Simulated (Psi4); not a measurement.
# C2H3O (vinyloxy radical) at UB3LYP5/def2-TZVPP (DKH3, density fitting)

Aim: the electrostatic solvation energy at fixed shape (IEF-PCM, chloroform) of C2H3O (vinyloxy radical) at UB3LYP5/def2-TZVPP (DKH3, density fitting), from 2 runs. 

Program for the calculation: Psi4 1.11.

1 further run of the same task is left out (set aside as unsound or not needed).

## Step 1: The system as given

The species is C2H3O (6 atoms), meant as a doublet with charge 0. SMILES: `C=C[O]`. The shape is that of a PBE0-D4/def2-TZVP optimisation.

Bond lengths: C1–C2 1.420 Å, C2–O3 1.226 Å, C1–H4 1.083 Å, C1–H5 1.083 Å, C2–H6 1.106 Å. Angles: C1–C2–O3 123.0°, C1–C2–H6 116.8°, O3–C2–H6 120.2°, C2–C1–H4 119.3°, C2–C1–H5 121.1°, H4–C1–H5 119.6°.

## Step 2: A single-point energy at UB3LYP5/def2-TZVPP (DKH3, density fitting)

c2h3o.json reads:

```json
{
 "schema_name": "qcschema_input",
 "schema_version": 1,
 "molecule": {
  "schema_name": "qcschema_molecule",
  "schema_version": 2,
  "symbols": ["C", "C", "O", "H", "H", "H"],
  "geometry": [-1.01213731, 0.10544672, -0.90895827, 1.00382252, -0.10525775, 0.85037676, 1.86119126, -2.14068175, 1.55146515, -1.84796318, -1.59644063, -1.68147831, -1.72456406, 1.93507955, -1.4883483, 1.79920824, 1.68110036, 1.58944864],
  "molecular_charge": 0,
  "molecular_multiplicity": 2,
  "fix_symmetry": "c1"
 },
 "driver": "energy",
 "model": {
  "method": "b3lyp5",
  "basis": "def2-TZVPP"
 },
 "keywords": {
  "reference": "uks",
  "scf_type": "df",
  "relativistic": "dkh",
  "dkh_order": 3
 }
}
```

Started as:

```
$ psi4 --qcschema c2h3o.json -n 1 --memory 1600MB
```

stdout:

```text
[...]
  Running in c1 symmetry.
[...]
  Nuclear repulsion =   63.818565205601310
[...]
  Multiplicity = 2
[...]
  Nalpha       = 12
  Nbeta        = 11
[...]
    Number of basis functions: 135
[...]
   @DF-UKS iter   1:  -153.02747257301289   -4.10379e-01   4.94856e-03 ADIIS/DIIS
[...]
   @DF-UKS iter  10:  -153.23233500779037   -1.28528e-07   5.38874e-07 DIIS
[...]
   @S^2 Observed:                7.672565028E-01
[...]
    Orbital Energies [Eh]
    ---------------------
    Alpha Occupied:
       1A    -19.143981     2A    -10.258460     3A    -10.223305
       4A     -1.056187     5A     -0.769025     6A     -0.587567
       7A     -0.503821     8A     -0.459226     9A     -0.423636
      10A     -0.419950    11A     -0.276177    12A     -0.275810
    Alpha Virtual:
      13A     -0.004966    14A      0.057670    15A      0.073203
      16A      0.108797    17A      0.127032    18A      0.172153
      19A      0.193404    20A      0.193494    21A      0.267096
      22A      0.287601    23A      0.302786    24A      0.361665
      25A      0.393884    26A      0.409735    27A      0.434722
[...]
  @DF-UKS Final Energy:  -153.23233500779037
   => Energetics <=
    Nuclear Repulsion Energy =             63.8185652056013097
    One-Electron Energy =                -333.8594994713761253
    Two-Electron Energy =                 133.3383521916042866
    DFT Exchange-Correlation Energy =     -16.5297529336198608
    Empirical Dispersion Energy =           0.0000000000000000
    VV10 Nonlocal Energy =                  0.0000000000000000
    Total Energy =                       -153.2323350077903683
[...]
 Multipole Moments:
 ------------------------------------------------------------------------------------
     Multipole            Electronic (a.u.)      Nuclear  (a.u.)        Total (a.u.)
 ------------------------------------------------------------------------------------
 L = 1.  Multiply by 2.5417464519 to convert [e a0] to [Debye]
 Dipole X            :          1.2327000           -1.8412631           -0.6085631
 Dipole Y            :         -1.2795943            2.1124940            0.8328997
 Dipole Z            :          1.0480141           -1.5604870           -0.5124730
 Magnitude           :                                                    1.1518245
[...]
```

The result, in JSON:

```text
{
 "driver": "energy",
 "model": {
  "method": "b3lyp5",
  "basis": "def2-TZVPP"
 },
 "success": true,
 "return_result": -153.23233500779037,
 "properties": {
  "calcinfo_nbasis": 135,
  "calcinfo_nmo": 135,
  "calcinfo_nalpha": 12,
  "calcinfo_nbeta": 11,
  "calcinfo_natom": 6,
  "nuclear_repulsion_energy": 63.81856520560131,
  "return_energy": -153.23233500779037,
  "scf_one_electron_energy": -333.8594994713761,
  "scf_two_electron_energy": 133.3383521916043,
  "scf_xc_energy": -16.52975293361986,
  "scf_dipole_moment": [-0.6085631046129998, 0.83289974282754, -0.512472957467025],
  "scf_total_energy": -153.23233500779037,
  "scf_iterations": 10
 }
}
```

Wall time 16 s (1 thread of Intel Xeon Platinum 8259CL at 2.50GHz (Skylake/Cascade Lake), shared host); peak memory 0.7 GiB.

## Step 3: The energy at UB3LYP5/def2-TZVPP (DKH3, density fitting, IEF-PCM chloroform)

calc.in reads:

```
memory 1600 MB

molecule geom {
  0 2
  C     -0.535600     0.055800    -0.481000
  C      0.531200    -0.055700     0.450000
  O      0.984900    -1.132800     0.821000
  H     -0.977900    -0.844800    -0.889800
  H     -0.912600     1.024000    -0.787600
  H      0.952100     0.889600     0.841100
  units angstrom
  symmetry c1
}

set {
  basis        def2-TZVPP
  reference    uks
  scf_type     df
  relativistic dkh
  dkh_order    3
  pcm          true
}

pcm = {
  Units = Angstrom
  Medium {
    SolverType = IEFPCM
    Solvent = Chloroform
  }
  Cavity {
    Type = GePol
    RadiiSet = UFF
    Scaling = False
    Area = 0.5
    Mode = Implicit
  }
}

energy_value = energy("b3lyp5")
print_variables()
```

Started as:

```
$ psi4 calc.in calc.out -n 1
```

calc.out:

```text
[...]
  Running in c1 symmetry.
[...]
  Nuclear repulsion =   63.818565126518308
[...]
  Multiplicity = 2
[...]
  Nalpha       = 12
  Nbeta        = 11
[...]
    Number of basis functions: 135
[...]
   @DF-UKS iter   1:  -153.03846785880739   -4.20693e-01   4.93042e-03 ADIIS/DIIS
[...]
   @DF-UKS iter  10:  -153.23808885813534   -6.12947e-08   3.53049e-07 DIIS
[...]
   @S^2 Observed:                7.644481022E-01
[...]
    Orbital Energies [Eh]
    ---------------------
    Alpha Occupied:
       1A    -19.144148     2A    -10.257209     3A    -10.216065
       4A     -1.057540     5A     -0.762929     6A     -0.582620
       7A     -0.499125     8A     -0.458944     9A     -0.424366
      10A     -0.415236    11A     -0.278241    12A     -0.270452
    Alpha Virtual:
      13A     -0.002034    14A      0.071265    15A      0.083832
      16A      0.118355    17A      0.127286    18A      0.185021
      19A      0.200837    20A      0.202891    21A      0.272597
      22A      0.292525    23A      0.301957    24A      0.356218
      25A      0.401418    26A      0.417385    27A      0.439849
[...]
  @DF-UKS Final Energy:  -153.23808885813534
   => Energetics <=
    Nuclear Repulsion Energy =             63.8185651265183083
    One-Electron Energy =                -333.9385850429763423
    Two-Electron Energy =                 133.4222615277515729
    DFT Exchange-Correlation Energy =     -16.5333867418549154
    Empirical Dispersion Energy =           0.0000000000000000
    VV10 Nonlocal Energy =                  0.0000000000000000
    PCM Polarization Energy =              -0.0069437275739791
    Total Energy =                       -153.2380888581353418
[...]
 Multipole Moments:
 ------------------------------------------------------------------------------------
     Multipole            Electronic (a.u.)      Nuclear  (a.u.)        Total (a.u.)
 ------------------------------------------------------------------------------------
 L = 1.  Multiply by 2.5417464519 to convert [e a0] to [Debye]
 Dipole X            :          1.0896286           -1.8412631           -0.7516344
 Dipole Y            :         -1.0729669            2.1124940            1.0395271
 Dipole Z            :          0.9277935           -1.5604870           -0.6326936
 Magnitude           :                                                    1.4303399
[...]
```

It took 19 s on 1 thread of Intel Xeon Platinum 8259CL at 2.50GHz (Skylake/Cascade Lake), shared host; peak memory 0.7 GiB.

## Step 4: Results

Level: UB3LYP5/def2-TZVPP (DKH3, density fitting).

```
                                               quantity          value
                                gas phase: total energy  -153.23234 Eh
                               gas phase: dipole moment         2.93 D
          gas phase: HOMO energy (highest over α and β)       -7.26 eV
           gas phase: LUMO energy (lowest over α and β)       -3.89 eV
                                        gas phase: ⟨S²⟩          0.767
                      IEF-PCM, chloroform: total energy  -153.23809 Eh
                     IEF-PCM, chloroform: dipole moment         3.64 D
IEF-PCM, chloroform: HOMO energy (highest over α and β)       -7.33 eV
 IEF-PCM, chloroform: LUMO energy (lowest over α and β)       -3.78 eV
        IEF-PCM, chloroform: solvent term in the energy   -18.2 kJ/mol
                              IEF-PCM, chloroform: ⟨S²⟩          0.764
       energy change from gas to solvent at fixed shape      -0.157 eV
```

**Reading.** The solvent model (IEF-PCM, chloroform) lowers the energy by 0.16 eV (−15.1 kJ/mol) at the same shape. It holds the electrostatic part alone, without cavity or dispersion terms.
